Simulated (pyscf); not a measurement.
A first-order saddle from PySCF, ωB97X-D3(BJ)/def2-SVP:

```xyz
6

P     -0.5539    -0.2839     0.3627
P     -2.3726     0.3857     1.0281
H     -0.6485    -0.8316    -1.0867
H     -2.9326    -0.8700     0.6367
H      0.1291     0.8300    -0.4931
H     -0.2217     0.2143    -1.3409
```
Charge 0, spin multiplicity 1.

Surface: singlet, charge 0. Lowest wavenumbers (cm⁻¹): 1955i, 492, 510, 588, 609.

Q: What reaction is this the transition state of?

A: `[PH]=[PH]` + `[H][H]` ⇌ `[PH]=[PH]` + `[H][H]`, a four-centre exchange read from left to right: H–P, H–H broken and H–P, H–H formed. At ωB97M-D3(BJ)/def2-TZVP it lies +2.50 eV from the left side and +2.50 eV from the right (each side as separated species at their lowest minima found). The SMILES hide a change of isomer: HP=PH is trans on the left and cis on the right, while both heights are counted from the lower, trans form. This is the saddle that the search found; another between the same sides may lie lower.
